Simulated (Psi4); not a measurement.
# Si2H5 (SMILES [SiH2][SiH3]) at U-wB97X-D/def2-TZVP (sweep point 3)

Aim: the vertical doublet–quartet gap of Si2H5 at U-wB97X-D/def2-TZVP (sweep point 3), from 2 runs. 

The results are computed with Psi4 1.11.

### 1 The system as given

Si2H5 has 7 atoms, charge 0, and is taken as a doublet. SMILES: `[SiH2][SiH3]`. The coordinates come from a PBE0-D4/def2-TZVP relaxation.

Bond lengths: Si1–Si2 2.324 Å, Si1–H3 1.489 Å, Si1–H4 1.488 Å, Si2–H5 1.487 Å, Si2–H6 1.490 Å, Si2–H7 1.487 Å. Angles: Si1–Si2–H5 109.0°, Si1–Si2–H6 112.7°, Si1–Si2–H7 109.0°, Si2–Si1–H3 114.5°, Si2–Si1–H4 114.5°, H5–Si2–H6 108.5°, H5–Si2–H7 109.1°, H6–Si2–H7 108.5°, H3–Si1–H4 109.9°.

### 2 The energy at U-wB97X-D/def2-TZVP (sweep point 3)

Contents of h5si2.dat:

```
memory 1600 MB

molecule {
  0 2
  Si    -0.209600    -1.361200    -0.191100
  Si     0.357900     0.889200    -0.062000
  H     -0.002600    -2.123900     1.070300
  H     -1.573600    -1.624600    -0.725600
  H      0.210000     1.502800    -1.408000
  H     -0.495800     1.643100     0.898600
  H      1.774900     1.006800     0.372200
  symmetry c1
}

set globals {
  basis def2-TZVP
  reference uks
  puream true
  scf_type pk
  dft_radial_points 99
  dft_spherical_points 590
  maxiter 150
}

e = energy("wb97x-d")
print_variables()
```

Launch:

```sh
psi4 -i h5si2.dat -o h5si2.out -n 1
```

h5si2.out (excerpt; [...] marks lines left out):

```text
[...]
  Running in c1 symmetry.
[...]
  Nuclear repulsion =   82.797384022765954
[...]
  Multiplicity = 2
[...]
  Nalpha       = 17
  Nbeta        = 16
[...]
    Number of basis functions: 104
[...]
   @UKS iter   1:  -581.90115488928154   -5.78329e-01   3.40421e-03 DIIS/ADIIS
[...]
   @UKS iter   8:  -581.94019262487404   -7.76568e-08   4.65178e-07 DIIS
[...]
   @S^2 Observed:                7.532917634E-01
[...]
    Orbital Energies [Eh]
    ---------------------
    Alpha Occupied:
       1A    -66.268423     2A    -66.262777     3A     -5.395889
       4A     -5.391155     5A     -3.744092     6A     -3.737943
       7A     -3.737858     8A     -3.735061     9A     -3.734510
      10A     -3.734430    11A     -0.665989    12A     -0.594039
      13A     -0.453246    14A     -0.441761    15A     -0.426162
      16A     -0.390031    17A     -0.290602
    Alpha Virtual:
      18A      0.070946    19A      0.076579    20A      0.090598
      21A      0.105082    22A      0.121838    23A      0.130514
      24A      0.202356    25A      0.207746    26A      0.220634
[...]
  @UKS Final Energy:  -581.94019262487404
   => Energetics <=
    Nuclear Repulsion Energy =             82.7973840227659537
    One-Electron Energy =                -970.2724271753888843
    Two-Electron Energy =                 336.9722532494017173
    DFT Exchange-Correlation Energy =     -31.4355030405385776
    Empirical Dispersion Energy =          -0.0018996811141484
    VV10 Nonlocal Energy =                  0.0000000000000000
    Total Energy =                       -581.9401926248739301
[...]
 Multipole Moments:
 ------------------------------------------------------------------------------------
     Multipole            Electronic (a.u.)      Nuclear  (a.u.)        Total (a.u.)
 ------------------------------------------------------------------------------------
 L = 1.  Multiply by 2.5417464519 to convert [e a0] to [Debye]
 Dipole X            :          0.3973622           -0.3934292            0.0039331
 Dipole Y            :         -1.3413987            1.3612984            0.0198997
 Dipole Z            :         -0.7198055            0.7220243            0.0022188
 Magnitude           :                                                    0.0204057
[...]
```

Run time: 16 s. Hardware: 1 thread of AMD EPYC 9R45 (Zen 5), shared host; peak memory 0.82 GiB.

### 3 The quartet at the same level

Contents of calc.dat:

```
memory 1600 MB

molecule {
  0 4
  Si    -0.209600    -1.361200    -0.191100
  Si     0.357900     0.889200    -0.062000
  H     -0.002600    -2.123900     1.070300
  H     -1.573600    -1.624600    -0.725600
  H      0.210000     1.502800    -1.408000
  H     -0.495800     1.643100     0.898600
  H      1.774900     1.006800     0.372200
  symmetry c1
}

set {
  basis def2-TZVP
  reference uks
  puream true
  scf_type pk
  dft_radial_points 99
  dft_spherical_points 590
  maxiter 150
}

energy("wb97x-d")
print_variables()
```

Launch:

```sh
psi4 -n 1 calc.dat calc.out
```

calc.out (excerpt; [...] marks lines left out):

```text
[...]
  Running in c1 symmetry.
[...]
  Nuclear repulsion =   82.797384022765954
[...]
  Multiplicity = 4
[...]
  Nalpha       = 18
  Nbeta        = 15
[...]
    Number of basis functions: 104
[...]
   @UKS iter   1:  -581.66208489321218   -3.39259e-01   3.14269e-03 DIIS/ADIIS
[...]
   @UKS iter  10:  -581.70046033781466   -6.68902e-08   3.58577e-07 DIIS
[...]
   @S^2 Observed:                3.754774218E+00
[...]
    Orbital Energies [Eh]
    ---------------------
    Alpha Occupied:
       1A    -66.308349     2A    -66.298449     3A     -5.430377
       4A     -5.421341     5A     -3.778972     6A     -3.777153
       7A     -3.771014     8A     -3.770036     9A     -3.763660
      10A     -3.762392    11A     -0.703056    12A     -0.613715
      13A     -0.474905    14A     -0.456797    15A     -0.444884
      16A     -0.442610    17A     -0.310882    18A     -0.144809
    Alpha Virtual:
      19A      0.058660    20A      0.074322    21A      0.096162
      22A      0.106649    23A      0.120951    24A      0.186675
      25A      0.197894    26A      0.211695    27A      0.213254
[...]
  @UKS Final Energy:  -581.70046033781466
   => Energetics <=
    Nuclear Repulsion Energy =             82.7973840227659537
    One-Electron Energy =                -969.2378549804168415
    Two-Electron Energy =                 336.1582820255057982
    DFT Exchange-Correlation Energy =     -31.4163717245554324
    Empirical Dispersion Energy =          -0.0018996811141484
    VV10 Nonlocal Energy =                  0.0000000000000000
    Total Energy =                       -581.7004603378147749
[...]
 Multipole Moments:
 ------------------------------------------------------------------------------------
     Multipole            Electronic (a.u.)      Nuclear  (a.u.)        Total (a.u.)
 ------------------------------------------------------------------------------------
 L = 1.  Multiply by 2.5417464519 to convert [e a0] to [Debye]
 Dipole X            :          0.3643524           -0.3934292           -0.0290767
 Dipole Y            :         -1.4032715            1.3612984           -0.0419731
 Dipole Z            :         -0.7092012            0.7220243            0.0128232
 Magnitude           :                                                    0.0526463
[...]
```

Run time: 18 s. Hardware: 1 thread of AMD EPYC 9R45 (Zen 5), shared host; peak memory 0.82 GiB.

### 4 Results

Level: U-wB97X-D/def2-TZVP (sweep point 3).

| quantity | value |
| --- | --- |
| doublet: total energy | -581.94019 Eh |
| doublet: dipole moment | 0.05 D |
| doublet: HOMO energy (highest over α and β) | -7.91 eV |
| doublet: LUMO energy (lowest over α and β) | -1.38 eV |
| doublet: dispersion energy | -4.99 kJ/mol |
| doublet: ⟨S²⟩ | 0.753 |
| quartet: total energy | -581.70046 Eh |
| quartet: dipole moment | 0.13 D |
| quartet: HOMO energy (highest over α and β) | -3.94 eV |
| quartet: dispersion energy | -4.99 kJ/mol |
| quartet: ⟨S²⟩ | 3.755 |
| vertical energy of the quartet above the doublet | 6.523 eV |

In words: At this shape the quartet lies 6.52 eV (629 kJ/mol) above the doublet.
